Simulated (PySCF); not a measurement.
HLi, charge -1, doublet, at the geometry of the source list (a state made from the parent by changing its charge; the spin is typed, not shown lowest); PySCF with HF/6-31G*, SS(V)PE(water).

PySCF was given this input:
```python
from pyscf import gto, scf, solvent

mol = gto.Mole()
mol.atom = '''
    Li    0.409200    0.099800   -0.548300
    H    -0.409200   -0.099800    0.548300
'''
mol.basis = '6-31g*'
mol.charge = -1
mol.spin = 1
mol.verbose = 4
mol.build()

mf = scf.UHF(mol)
mf = mf.PCM()
mf.with_solvent.method = 'SS(V)PE'
mf.with_solvent.eps = 78.3553
mf.kernel()
```

Write the output that PySCF gives for this input, abridged.


```
PySCF version 2.14.0

[INPUT] verbose = 4
[INPUT] num. atoms = 2
[INPUT] num. electrons = 5
[INPUT] charge = -1
[INPUT] spin (= nelec alpha-beta = 2S) = 1
[INPUT] symmetry False subgroup None
[INPUT] Mole.unit = angstrom
[INPUT] Symbol           X                Y                Z      unit          X                Y                Z       unit  Magmom
[INPUT]  1 Li     0.409200000000   0.099800000000  -0.548300000000 AA    0.773275930172   0.188594667232  -1.036136834099 Bohr   0.0
[INPUT]  2 H     -0.409200000000  -0.099800000000   0.548300000000 AA   -0.773275930172  -0.188594667232   1.036136834099 Bohr   0.0

nuclear repulsion = 1.14805151754502
number of shells = 8
number of NR pGTOs = 31
number of NR cGTOs = 16
basis = 6-31g*
ecp = {}

******** <class 'pyscf.solvent._attach_solvent.PCMUHF'> ********
method = PCMUHF
initial guess = minao
damping factor = 0
level_shift factor = 0
DIIS = <class 'pyscf.scf.diis.CDIIS'>
diis_start_cycle = 1
diis_space = 8
diis_damp = 0
SCF conv_tol = 1e-09
SCF conv_tol_grad = None
SCF max_cycles = 50
direct_scf = True
direct_scf_tol = 1e-13
number electrons alpha = 3  beta = 2
******** <class 'pyscf.solvent.pcm.PCM'> (In testing) ********

WARN: PCM is an experimental feature. It is still in testing.
Features and APIs may be changed in the future.

lebedev_order = 29 (302 grids per sphere)
eps = 78.3553
frozen = False
Set gradient conv threshold to 3.16228e-05
PCM E_diel = -0.000959816810500803
Solvent Energy = -0.000959816810500803
init E= -7.76369457416609

PCM E_diel = -0.0917731564056467
Solvent Energy = -0.0917731564056467
cycle= 1 E= -8.03252070127657  delta_E= -0.269  |g|= 0.0932  |ddm|= 0.991
PCM E_diel = -0.0924666348933848
Solvent Energy = -0.0924666348933848
cycle= 2 E= -8.04560481922101  delta_E= -0.0131  |g|= 0.0266  |ddm|= 0.287
PCM E_diel = -0.0940460385004351
Solvent Energy = -0.0940460385004351
cycle= 3 E= -8.04823719531318  delta_E= -0.00263  |g|= 0.0112  |ddm|= 0.181
PCM E_diel = -0.0954757531765966
Solvent Energy = -0.0954757531765966
cycle= 4 E= -8.04884939723551  delta_E= -0.000612  |g|= 0.00325  |ddm|= 0.125
PCM E_diel = -0.0957110627359478
Solvent Energy = -0.0957110627359478
cycle= 5 E= -8.04888539725628  delta_E= -3.6e-05  |g|= 0.00117  |ddm|= 0.0199
PCM E_diel = -0.0957527010761291
Solvent Energy = -0.0957527010761291
cycle= 6 E= -8.04889071539419  delta_E= -5.32e-06  |g|= 0.000234  |ddm|= 0.00639
PCM E_diel = -0.0957251525573058
Solvent Energy = -0.0957251525573058
cycle= 7 E= -8.04889093982747  delta_E= -2.24e-07  |g|= 5.73e-05  |ddm|= 0.00265
PCM E_diel = -0.09572567043531
Solvent Energy = -0.09572567043531
cycle= 8 E= -8.04889095566533  delta_E= -1.58e-08  |g|= 1.39e-05  |ddm|= 0.000376
PCM E_diel = -0.0957237137250575
Solvent Energy = -0.0957237137250575
cycle= 9 E= -8.04889095702944  delta_E= -1.36e-09  |g|= 8.48e-06  |ddm|= 0.000161
PCM E_diel = -0.0957236038572059
Solvent Energy = -0.0957236038572059
cycle= 10 E= -8.048890958085  delta_E= -1.06e-09  |g|= 6.46e-06  |ddm|= 7.78e-05
PCM E_diel = -0.095723312774583
Solvent Energy = -0.095723312774583
cycle= 11 E= -8.04889095906019  delta_E= -9.75e-10  |g|= 3.92e-06  |ddm|= 9.38e-05
PCM E_diel = -0.0957234484615326
Solvent Energy = -0.0957234484615326
Extra cycle  E= -8.04889095916337  delta_E= -1.03e-10  |g|= 3.4e-06  |ddm|= 1.53e-05
converged SCF energy = -8.04889095916337  <S^2> = 0.75008308  2S+1 = 2.0000831
```
